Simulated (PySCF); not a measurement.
# First hyperpolarisability: 2,2-dimethylthiirane (SMILES CC1(C)CS1)

Geometry:
```
atom   x (Å)   y (Å)   z (Å)
  C1   1.474   0.012  -0.115
  C2  -0.030   0.042  -0.176
  C3  -0.660   1.336   0.266
  C4  -0.759  -1.214   0.103
  S5  -0.780  -0.746  -1.640
  H6   1.810   0.202   0.910
  H7   1.862  -0.954  -0.438
  H8   1.904   0.784  -0.757
  H9  -1.747   1.284   0.207
 H10  -0.322   2.165  -0.359
 H11  -0.373   1.557   1.300
 H12  -0.179  -2.100   0.339
 H13  -1.715  -1.146   0.613
```

Computed, not measured: quadratic response CAM-B3LYP/def2-TZVPD first hyperpolarisability, Taylor convention, gas phase (PySCF 2.14.0). Geometry: PBE0-D3(BJ)/def2-TZVP.

Give β for the processes computed.

In au, Taylor convention; the vector part is βᵢ = ⅓ Σⱼ (βᵢⱼⱼ + βⱼᵢⱼ + βⱼⱼᵢ); β∥ is 3/5 of the vector part along the dipole, the dipole points from − to +:
| process | λ (nm) | β vector norm | β∥ | β HRS | depolarisation ratio |
| --- | --- | --- | --- | --- | --- |
| static β(0;0,0) | ∞ | 157.2 | 93.9 | 62.7 | 5.73 |
| second harmonic β(−2ω;ω,ω) | 1907 | 165.9 | 99.1 | 66.3 | 5.67 |
| Pockels β(−ω;ω,0) | 1907 | 160.0 | 95.6 | – | – |
| second harmonic β(−2ω;ω,ω) | 1064 | 188.1 | 112.4 | 75.5 | 5.53 |
| Pockels β(−ω;ω,0) | 1064 | 166.5 | 99.5 | – | – |

Which lowest excitations, dipole and polarisabilities go with it?

S1 4.69 eV (f = 0.000); S2 5.98 eV (f = 0.039); S3 6.17 eV (f = 0.003); dipole 2.13 D; isotropic α 68.8 au static, 69.0 au at 1907 nm, 69.4 au at 1064 nm, 69.5 au at 953.5 nm, 71.3 au at 532 nm.

The PySCF run behind this (13 atoms in its input) took 46 s (wall time) on one thread of Arm Neoverse V1, with a peak memory of 0.99 GiB. The host was shared with other jobs, which can slow a run.
